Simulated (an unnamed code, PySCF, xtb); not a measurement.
Stretching the N1–H2 bond and 2 like it together in NH3 (SMILES N) (multiplicity 1 held, fragments rigid). Energies count from the point at 1.014 Å.
Geometry at that point (charge 0, multiplicity 1):
| atom | x (Å) | y (Å) | z (Å) |
|---|---|---|---|
| N | 0.0004 | -0.0009 | 0.1116 |
| H | -0.5856 | -0.7374 | -0.2646 |
| H | -0.3489 | 0.8782 | -0.2523 |
| H | 0.9319 | -0.1345 | -0.2646 |

U- levels take the lowest unrestricted solution at each point, which mixes spins at long bonds. Active spaces are followed from a long bond inwards. Left out are points that failed, MP2 points that dive below the minimum, coupled-cluster points behind a jump of the amplitudes or a sharp parting from full CI or MRCI, small-basis points behind a change of solution, and semi-empirical points at long bonds. Levels need not reach the same state.

Frozen-core correlation. Rows in 6-31G* carry no dispersion term and start afresh at each structure (6-31G* with six Cartesian d functions).

The values were computed with the unnamed code (Gaussian orbitals); PySCF for 6-31G* rows; xtb for the GFN methods.  The GFN methods have no spin term and hold the electronic entropy of 300 K.

Energies in kcal/mol.

| R (Å) | GFN2-xTB | R-B3LYP/6-31G* | U-B3LYP/6-31G* | U-B3LYP/cc-pVTZ | U-SCS-MP2/cc-pVTZ | FIC-MRCISD+Q on CASSCF(6,6)/cc-pVTZ |
|---|---|---|---|---|---|---|
| 0.811 | 104.9 | 103.5 | 103.5 | 97.8 | 97.5 | 98.1 |
| 0.912 | 19.5 | 21.0 | 21.0 | 19.0 | 18.6 | 18.9 |
| 1.014 | 0.0 | 0.0 | 0.0 | 0.0 | 0.0 | 0.0 |
| 1.115 | 11.8 | 11.5 | 11.5 | 12.7 | 13.5 | 13.0 |
| 1.216 | 37.5 | 39.1 | 39.1 | 41.2 | 43.0 | 41.7 |
| 1.368 | 84.1 | 91.4 | 91.4 | 95.0 | 98.0 | 94.7 |
| 1.520 | 131.6 | 144.5 | 144.5 | 149.5 | 198.0 | 146.0 |
| 1.774 | 204.3 | 223.1 | 216.0 | 223.6 | 262.8 | 212.9 |
| 2.027 | 263.7 | 287.9 | 253.5 | 262.3 | 281.9 | 253.8 |
| 2.331 | 316.0 | 348.7 | 274.0 | 283.1 | 288.7 | 276.1 |
| 2.737 | left out | 406.1 | 284.4 | 293.3 | 290.9 | 284.6 |
| 3.243 | left out | 450.7 | 288.6 | 297.3 | 291.5 | 286.8 |

Doubts at one or more of the structures used: a restricted determinant that unrestricted orbitals would lower (R-B3LYP/6-31G*); a spin-contaminated determinant (U-B3LYP/6-31G*, U-B3LYP/cc-pVTZ, U-SCS-MP2/cc-pVTZ).

The unnamed code is a program for electronic structure.
